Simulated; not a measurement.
Born–Oppenheimer molecular dynamics of F2H2Si (5 atoms, charge 0, multiplicity 1). It starts from a relaxed structure.

All numbers below come from RKS PBE0-D4/def2-SVP.

```
ensemble                      : NVE (velocity Verlet)
time step                     : 0.5 fs
steps asked                   : 166
starting velocities drawn for : 200 K
seed                          : 172298
```

First frame:

```xyz
5
Properties=species:S:1:pos:R:3
Si -0.012 -0.022 0.018
H 0.021 0.036 1.497
F 1.503 0.000 -0.531
F -0.750 1.301 -0.531
H -0.698 -1.210 -0.538
```

Question: What does the run give?

Answer: The run went to its last step.

* steps done: 166
* time covered: 83 fs
* mean temperature over the second half: 106 K
* spread of the potential energy over the second half: 1.8 meV per atom
* mean potential energy of the second half above the start: 7.3 meV per atom

The conserved energy stayed within 0.018 meV per atom of its start (net change 0.013 meV per atom), so the integration is sound. Over the second half the temperature averaged 0.53 of the 200 K drawn at the start: a run that starts near a minimum puts about half its kinetic energy into the potential. A run of 0.083 ps of so small a system gives no equilibrium averages.

Question: What happens to the structure?

Answer: The same pairs are bonded in the first frame and the last. Pairs count as bonded within 1.25 times the sum of covalent radii (0.12 Å more for H–H). The details hang on the random start.

Question: How do temperature and energy run in time?

Answer: 
```
time (fs)  T (K)  potential energy less start (eV)  conserved less start (meV/atom)
        0    200                             0.000                             0.00
        4    149                             0.020                             0.01
        8     67                             0.052                             0.01
       12     46                             0.060                             0.02
       16     98                             0.040                             0.01
       20    138                             0.024                             0.00
       24    101                             0.038                             0.01
       28     37                             0.063                             0.01
       32     38                             0.063                             0.01
       36     92                             0.042                             0.01
       40    122                             0.030                             0.01
       44    113                             0.034                             0.01
       48     98                             0.040                             0.01
       52    113                             0.034                             0.01
       56    142                             0.023                             0.01
       60    140                             0.023                             0.01
       64    103                             0.038                             0.01
       68     84                             0.045                             0.01
       72    102                             0.038                             0.01
       76    111                             0.035                             0.01
       80     77                             0.048                             0.01
```

Time of the run: 2.9 min on 1 thread of Arm Neoverse V1, on a shared host, peak memory 0.086 GiB.
